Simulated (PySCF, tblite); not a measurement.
# CH₃BO, a complex of two parts: NMR shifts, interaction energy, infrared bands, spin-spin couplings and core binding energies, part 2 of 4

tblite 0.8.0 and PySCF 2.14.0. Atoms count from 0, parts from 1.

## (5) Coupled-cluster interaction energy: CCSD(T) and MP2

The job: settings as JSON, then the geometry in Å.

```
{"job": {"kind": "intercc", "basis": "aug-cc-pVDZ", "basis_mid": "aug-cc-pVTZ", "basis_large": "aug-cc-pVQZ"}, "charge": 0, "multiplicity": 1, "parts": [{"atoms": "0-3", "charge": 0, "multiplicity": 1}, {"atoms": "4-5", "charge": 0, "multiplicity": 1}]}
B      0.353985    -0.196124     0.481198
H     -0.537840    -0.892466     0.861218
H      0.111484     0.862697    -0.014276
H      1.486811    -0.528645     0.654887
C      0.274121    -1.770779    -2.810221
O      0.323041    -1.315273    -1.783482
```

Level: CCSD(T)/aug-cc-pVDZ and MP2/aug-cc-pVTZ, aug-cc-pVQZ counterpoise interaction energy, frozen core, gas phase.

Log:

```text
part 1, own basis, geometry of the cluster
final grid: 27328 points
cycle   1  E = -26.3837764393  dE = -2.714e-01  |g| = 1.856e-01  |ddm| = 3.134e+00
cycle   2  E = -26.3991260046  dE = -1.535e-02  |g| = 4.660e-02  |ddm| = 5.034e-01
cycle   3  E = -26.4000916841  dE = -9.657e-04  |g| = 9.368e-03  |ddm| = 1.313e-01
cycle   4  E = -26.4001412345  dE = -4.955e-05  |g| = 8.093e-04  |ddm| = 3.755e-02
cycle   5  E = -26.4001416702  dE = -4.357e-07  |g| = 1.225e-04  |ddm| = 3.749e-03
cycle   6  E = -26.4001416814  dE = -1.116e-08  |g| = 1.921e-05  |ddm| = 5.111e-04
cycle   7  E = -26.4001416817  dE = -3.016e-10  |g| = 1.584e-06  |ddm| = 8.064e-05
converged SCF energy = -26.4001416817

part 2, own basis, geometry of the cluster
final grid: 22416 points
cycle   1  E = -112.7259369515  dE =  1.353e-01  |g| = 5.072e-01  |ddm| = 2.515e+00
cycle   2  E = -112.7497656736  dE = -2.383e-02  |g| = 4.337e-01  |ddm| = 9.643e-01
cycle   3  E = -112.7814220980  dE = -3.166e-02  |g| = 3.746e-02  |ddm| = 4.275e-01
cycle   4  E = -112.7817610675  dE = -3.390e-04  |g| = 8.813e-03  |ddm| = 5.992e-02
cycle   5  E = -112.7817864098  dE = -2.534e-05  |g| = 1.056e-03  |ddm| = 2.007e-02
cycle   6  E = -112.7817868262  dE = -4.163e-07  |g| = 1.791e-04  |ddm| = 2.606e-03
cycle   7  E = -112.7817868403  dE = -1.410e-08  |g| = 5.084e-05  |ddm| = 4.284e-04
cycle   8  E = -112.7817868412  dE = -9.088e-10  |g| = 9.498e-06  |ddm| = 1.134e-04
converged SCF energy = -112.7817868412

part 1, own basis, relaxed alone
final grid: 27328 points
cycle   1  E = -26.3839033933  dE = -2.713e-01  |g| = 1.856e-01  |ddm| = 3.135e+00
cycle   2  E = -26.3992425142  dE = -1.534e-02  |g| = 4.658e-02  |ddm| = 5.033e-01
cycle   3  E = -26.4002073612  dE = -9.648e-04  |g| = 9.354e-03  |ddm| = 1.313e-01
cycle   4  E = -26.4002567178  dE = -4.936e-05  |g| = 8.042e-04  |ddm| = 3.751e-02
cycle   5  E = -26.4002571471  dE = -4.294e-07  |g| = 1.206e-04  |ddm| = 3.742e-03
cycle   6  E = -26.4002571579  dE = -1.079e-08  |g| = 1.888e-05  |ddm| = 5.082e-04
cycle   7  E = -26.4002571582  dE = -2.928e-10  |g| = 1.551e-06  |ddm| = 8.003e-05
converged SCF energy = -26.4002571582

part 2, own basis, relaxed alone
final grid: 22416 points
cycle   1  E = -112.7262300619  dE =  1.376e-01  |g| = 5.064e-01  |ddm| = 2.518e+00
cycle   2  E = -112.7500723350  dE = -2.384e-02  |g| = 4.323e-01  |ddm| = 9.625e-01
cycle   3  E = -112.7815085608  dE = -3.144e-02  |g| = 3.741e-02  |ddm| = 4.263e-01
cycle   4  E = -112.7818463890  dE = -3.378e-04  |g| = 8.793e-03  |ddm| = 5.985e-02
cycle   5  E = -112.7818715677  dE = -2.518e-05  |g| = 1.055e-03  |ddm| = 2.000e-02
cycle   6  E = -112.7818719843  dE = -4.166e-07  |g| = 1.798e-04  |ddm| = 2.605e-03
cycle   7  E = -112.7818719985  dE = -1.420e-08  |g| = 5.084e-05  |ddm| = 4.301e-04
cycle   8  E = -112.7818719994  dE = -9.064e-10  |g| = 9.447e-06  |ddm| = 1.134e-04
converged SCF energy = -112.7818719994

cluster
final grid: 5120 points
cycle   1  E = -139.1813112464  dE = -1.824e-03  |g| = 1.819e-02  |ddm| = 1.364e+00
cycle   2  E = -139.1814446982  dE = -1.335e-04  |g| = 9.575e-03  |ddm| = 1.749e-01
cycle   3  E = -139.1814662659  dE = -2.157e-05  |g| = 4.526e-03  |ddm| = 2.268e-02
cycle   4  E = -139.1814725489  dE = -6.283e-06  |g| = 4.900e-04  |ddm| = 1.366e-02
cycle   5  E = -139.1814726776  dE = -1.287e-07  |g| = 1.352e-04  |ddm| = 3.673e-03
cycle   6  E = -139.1814726858  dE = -8.196e-09  |g| = 2.827e-05  |ddm| = 1.395e-03
cycle   7  E = -139.1814726861  dE = -3.043e-10  |g| = 5.309e-06  |ddm| = 1.610e-04
converged SCF energy = -139.1814726861

part 1 in the basis of the cluster
final grid: 5120 points
cycle   1  E = -26.4001616152  dE = -1.988e-05  |g| = 8.734e-04  |ddm| = 2.935e-01
cycle   2  E = -26.4001618383  dE = -2.231e-07  |g| = 1.034e-04  |ddm| = 2.857e-02
cycle   3  E = -26.4001618423  dE = -4.026e-09  |g| = 6.688e-06  |ddm| = 3.365e-03
cycle   4  E = -26.4001618423  dE = -2.711e-11  |g| = 7.051e-07  |ddm| = 7.539e-05
converged SCF energy = -26.4001618423

part 2 in the basis of the cluster
final grid: 5120 points
cycle   1  E = -112.7820132628  dE = -2.208e-04  |g| = 3.010e-03  |ddm| = 1.117e+00
cycle   2  E = -112.7820157238  dE = -2.461e-06  |g| = 3.807e-04  |ddm| = 1.012e-01
cycle   3  E = -112.7820157731  dE = -4.927e-08  |g| = 7.012e-05  |ddm| = 1.381e-02
cycle   4  E = -112.7820157739  dE = -8.699e-10  |g| = 4.022e-05  |ddm| = 5.877e-04
cycle   5  E = -112.7820157742  dE = -2.946e-10  |g| = 3.960e-06  |ddm| = 2.028e-04
converged SCF energy = -112.7820157742

Interaction energy (kcal/mol)
  counterpoise       -1.263
  uncorrected        -1.761
  dispersion part     0.000
  deformation         0.032
  binding            -1.230

Decomposition of the uncorrected value (kcal/mol)
  electrostatic      -2.667
  Pauli               4.203
  orbital            -1.246
  dispersion          0.000
  correlation        -2.050

Charge of each part in the cluster: -0.010 0.010
part 1, own basis, geometry of the cluster
final grid: 27328 points
cycle   1  E = -26.3855564345  dE = -2.726e-01  |g| = 1.864e-01  |ddm| = 3.247e+00
cycle   2  E = -26.4009363146  dE = -1.538e-02  |g| = 4.677e-02  |ddm| = 5.262e-01
cycle   3  E = -26.4019080902  dE = -9.718e-04  |g| = 9.462e-03  |ddm| = 1.250e-01
cycle   4  E = -26.4019576864  dE = -4.960e-05  |g| = 8.110e-04  |ddm| = 3.771e-02
cycle   5  E = -26.4019581192  dE = -4.328e-07  |g| = 1.278e-04  |ddm| = 3.161e-03
cycle   6  E = -26.4019581313  dE = -1.207e-08  |g| = 1.975e-05  |ddm| = 4.073e-04
cycle   7  E = -26.4019581316  dE = -3.188e-10  |g| = 1.807e-06  |ddm| = 5.913e-05
converged SCF energy = -26.4019581316

part 2, own basis, geometry of the cluster
final grid: 22416 points
cycle   1  E = -112.7332688021  dE =  1.341e-01  |g| = 5.094e-01  |ddm| = 2.563e+00
cycle   2  E = -112.7569825892  dE = -2.371e-02  |g| = 4.371e-01  |ddm| = 9.429e-01
cycle   3  E = -112.7890385931  dE = -3.206e-02  |g| = 3.753e-02  |ddm| = 4.217e-01
cycle   4  E = -112.7893776331  dE = -3.390e-04  |g| = 9.060e-03  |ddm| = 5.678e-02
cycle   5  E = -112.7894030890  dE = -2.546e-05  |g| = 1.130e-03  |ddm| = 1.934e-02
cycle   6  E = -112.7894035531  dE = -4.641e-07  |g| = 1.932e-04  |ddm| = 2.669e-03
cycle   7  E = -112.7894035690  dE = -1.586e-08  |g| = 5.113e-05  |ddm| = 4.350e-04
cycle   8  E = -112.7894035699  dE = -9.365e-10  |g| = 9.379e-06  |ddm| = 1.125e-04
converged SCF energy = -112.7894035699

part 1, own basis, relaxed alone
final grid: 27328 points
cycle   1  E = -26.3856838193  dE = -2.725e-01  |g| = 1.864e-01  |ddm| = 3.247e+00
cycle   2  E = -26.4010531053  dE = -1.537e-02  |g| = 4.676e-02  |ddm| = 5.261e-01
cycle   3  E = -26.4020240408  dE = -9.709e-04  |g| = 9.448e-03  |ddm| = 1.250e-01
cycle   4  E = -26.4020734386  dE = -4.940e-05  |g| = 8.056e-04  |ddm| = 3.767e-02
cycle   5  E = -26.4020738650  dE = -4.263e-07  |g| = 1.255e-04  |ddm| = 3.151e-03
cycle   6  E = -26.4020738766  dE = -1.165e-08  |g| = 1.937e-05  |ddm| = 4.016e-04
cycle   7  E = -26.4020738769  dE = -3.086e-10  |g| = 1.769e-06  |ddm| = 5.757e-05
converged SCF energy = -26.4020738769

part 2, own basis, relaxed alone
final grid: 22416 points
cycle   1  E = -112.7335714741  dE =  1.364e-01  |g| = 5.086e-01  |ddm| = 2.565e+00
cycle   2  E = -112.7572997904  dE = -2.373e-02  |g| = 4.357e-01  |ddm| = 9.411e-01
cycle   3  E = -112.7891335597  dE = -3.183e-02  |g| = 3.748e-02  |ddm| = 4.205e-01
cycle   4  E = -112.7894714394  dE = -3.379e-04  |g| = 9.038e-03  |ddm| = 5.672e-02
cycle   5  E = -112.7894967266  dE = -2.529e-05  |g| = 1.129e-03  |ddm| = 1.927e-02
cycle   6  E = -112.7894971908  dE = -4.643e-07  |g| = 1.940e-04  |ddm| = 2.667e-03
cycle   7  E = -112.7894972068  dE = -1.597e-08  |g| = 5.112e-05  |ddm| = 4.369e-04
cycle   8  E = -112.7894972077  dE = -9.352e-10  |g| = 9.327e-06  |ddm| = 1.125e-04
converged SCF energy = -112.7894972077

cluster
final grid: 5120 points
cycle   1  E = -139.1905820633  dE = -1.804e-03  |g| = 1.855e-02  |ddm| = 8.032e-01
cycle   2  E = -139.1907261808  dE = -1.441e-04  |g| = 9.663e-03  |ddm| = 1.364e-01
cycle   3  E = -139.1907484928  dE = -2.231e-05  |g| = 4.704e-03  |ddm| = 2.379e-02
cycle   4  E = -139.1907551842  dE = -6.691e-06  |g| = 5.110e-04  |ddm| = 1.541e-02
cycle   5  E = -139.1907553162  dE = -1.320e-07  |g| = 1.461e-04  |ddm| = 2.478e-03
cycle   6  E = -139.1907553256  dE = -9.376e-09  |g| = 2.796e-05  |ddm| = 1.354e-03
cycle   7  E = -139.1907553259  dE = -2.918e-10  |g| = 5.140e-06  |ddm| = 1.181e-04
converged SCF energy = -139.1907553259

part 1 in the basis of the cluster
final grid: 5120 points
cycle   1  E = -26.4019613433  dE = -3.228e-06  |g| = 3.048e-04  |ddm| = 3.057e-01
cycle   2  E = -26.4019613631  dE = -1.986e-08  |g| = 2.731e-05  |ddm| = 2.339e-02
cycle   3  E = -26.4019613634  dE = -2.531e-10  |g| = 1.648e-06  |ddm| = 2.269e-03
converged SCF energy = -26.4019613634

part 2 in the basis of the cluster
final grid: 5120 points
cycle   1  E = -112.7894513668  dE = -4.277e-05  |g| = 1.222e-03  |ddm| = 5.790e-01
cycle   2  E = -112.7894518017  dE = -4.349e-07  |g| = 1.427e-04  |ddm| = 7.592e-02
cycle   3  E = -112.7894518095  dE = -7.834e-09  |g| = 1.570e-05  |ddm| = 1.179e-02
cycle   4  E = -112.7894518096  dE = -5.184e-11  |g| = 1.167e-05  |ddm| = 5.221e-04
converged SCF energy = -112.7894518096

Interaction energy (kcal/mol)
  counterpoise       -1.378
  uncorrected        -1.599
  dispersion part     0.000
  deformation         0.041
  binding            -1.337

Decomposition of the uncorrected value (kcal/mol)
  electrostatic      -2.613
  Pauli               4.238
  orbital            -1.241
  dispersion          0.000
  correlation        -1.983

Charge of each part in the cluster: -0.010 0.010
part 1 in the basis of the cluster: E(HF) = -26.391327275  E2 = -0.095662155  E(CCSD corr) = -0.119771942  (T) = -0.001793252
part 2 in the basis of the cluster: E(HF) = -112.755438926  E2 = -0.299168614  E(CCSD corr) = -0.306327026  (T) = -0.012303240
cluster: E(HF) = -139.145975443  E2 = -0.397164177  E(CCSD corr) = -0.428100581  (T) = -0.014462295

Counterpoise interaction energy (kcal/mol)
  hf_small                   0.496
  mp2_small                 -0.968
  ccsd_small                -0.760
  ccsdt_small               -0.989
  hf_large                   0.413
  mp2_large                 -1.378
  hf_middle                  0.442
  mp2_middle                -1.262
  scs_mp2_large             -0.891
  mp2_limit                 -1.441
  ccsdt_less_mp2            -0.021
  ccsdt_limit_estimate      -1.463
  bsse_mp2_large             0.221
```

Wall time 1.7 min (1 thread of Arm Neoverse N1, shared host); peak memory 1.1 GiB.

Contacts at this geometry (a selection, picked against the atoms' radii; other short pairs can be missing):

```csv
atoms,distance (Å),kind (by distance and angle),angle (°)
B0···O5,2.53,inside the van der Waals sum,–
```

Differences are taken before rounding.

```csv
method,interaction energy (kcal/mol),"from CCSD(T), limit estimate (kcal/mol)"
HF/aug-cc-pVDZ,0.50,+1.96
MP2/aug-cc-pVDZ,-0.97,+0.49
CCSD/aug-cc-pVDZ,-0.76,+0.70
CCSD(T)/aug-cc-pVDZ,-0.99,+0.47
HF/aug-cc-pVQZ,0.41,+1.88
MP2/aug-cc-pVQZ,-1.38,+0.08
SCS-MP2/aug-cc-pVQZ,-0.89,+0.57
"MP2, extrapolated",-1.44,+0.02
"CCSD(T), limit estimate",-1.46,0
```

(Continued in part 3 of 4.)
